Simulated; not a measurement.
The input, for the program:

```yaml
crystal:
  periodic: [false, false, false]
  atoms:
    - {symbol: Si, position_ang: [0.000000, 0.000000, 0.000000]}
    - {symbol: N, position_ang: [0.000000, 0.000000, 1.222000]}
basis:
  gaussian: {orbitals: cc-pVDZ}
magnetization: {spin_polarized: true, initial_magnetization: 1}
correlation: {method: bccd, electrons: valence}
output: {forces: true}
```

```sh
$ dft run in.yaml --threads 1 --pin off --events-out ev --progress --plain --max-ram 2393MiB
```

The program prints:

```
321 factors; integrals over basis functions are off by at most 1.0e-3 eV
mean field evaluation 1: about -9327.5927 eV, gradient 3.6e1 eV
mean field evaluation 2: about -9327.5998 eV, gradient 3.6e1 eV
mean field evaluation 4: about -9334.1008 eV, gradient 3.3e0 eV
mean field evaluation 8: about -9334.8720 eV, gradient 5.6e-1 eV
mean field evaluation 16: about -9327.5927 eV, gradient 3.6e1 eV
mean field evaluation 32: about -9333.0938 eV, gradient 1.3e0 eV
mean field evaluation 64: about -9333.0512 eV, gradient 2.1e0 eV
mean field evaluation 96: about -9333.1088 eV, gradient 6.5e-4 eV
mean field evaluation 128: about -9328.5271 eV, gradient 3.4e-2 eV
mean field evaluation 160: about -9328.3465 eV, gradient 3.0e-2 eV
mean field evaluation 192: about -9326.7039 eV, gradient 8.6e-2 eV
mean field evaluation 224: about -9328.3123 eV, gradient 9.1e-4 eV
mean field evaluation 256: about -9327.8378 eV, gradient 4.5e-1 eV
mean field evaluation 288: about -9325.3314 eV, gradient 2.3e-1 eV
mean field evaluation 320: about -9326.6472 eV, gradient 4.2e0 eV
mean field -9334.87772995 eV, -343.0504291683 hartree, gradient 1.9e-6 eV, S^2 0.782250; 5 other end points of the search recorded, 0 dependent functions left out
determinant -9334.87772995 eV, -343.0504291683 hartree, with singles and doubles -9340.87411906 eV, -343.2707924037 hartree
determinant -9333.10875364 eV, -342.9854204880 hartree, with singles and doubles -9338.76792788 eV, -343.1933913053 hartree
6 core orbitals not correlated: weight in the atoms' cores, before any rotation towards them, 0.999 or more for the frozen orbitals, at most 0.000 for the correlated occupied ones
reference -9334.87772995 eV, -343.0504291683 hartree; 5, 4 occupied and 21, 22 virtual orbitals, 321 factors
second order -5.24424916 eV of doubles, -0.00000000 eV of singles
cycle   1  -5.95213717 eV  change    4.4e-2 eV  update   2.4e-2
cycle   2  -5.96634957 eV  change   -1.4e-2 eV  update   7.4e-3
cycle   3  -5.95806410 eV  change    8.3e-3 eV  update   5.3e-3
cycle   4  -5.95167016 eV  change    6.4e-3 eV  update   3.7e-3
cycle   5  -5.95052731 eV  change    1.1e-3 eV  update   2.4e-3
cycle   6  -5.94984392 eV  change    6.8e-4 eV  update   1.1e-3
cycle   7  -5.94952580 eV  change    3.2e-4 eV  update   4.0e-4
cycle   8  -5.94947489 eV  change    5.1e-5 eV  update   1.4e-4
cycle   9  -5.94948563 eV  change   -1.1e-5 eV  update   4.7e-5
cycle  10  -5.94948376 eV  change    1.9e-6 eV  update   1.5e-5
cycle  11  -5.94948742 eV  change   -3.7e-6 eV  update   5.9e-6
cycle  12  -5.94948906 eV  change   -1.6e-6 eV  update   2.3e-6
cycle  13  -5.94948964 eV  change   -5.8e-7 eV  update   9.3e-7
cycle  14  -5.94948970 eV  change   -5.6e-8 eV  update   4.0e-7
the calculation of the forces begins
Total energy: -9340.82721965 eV, -343.2690688821 hartree
Atom 0 at     0.000000     0.000000     0.000000 Å, force     0.000000    -0.000000   -47.986905 eV/Å
Atom 1 at     0.000000     0.000000     1.222000 Å, force     0.000000     0.000000    47.986904 eV/Å
Dipole moment:    -0.000000     0.000000    -0.248182 e Å
```

Forces (eV/Å):
```
Si    0.000   0.000 -47.987
N     0.000   0.000  47.987
```

Ran on 1 thread of Arm Neoverse V2, shared host: 1.4 s wall, 0.1 GiB peak host memory.
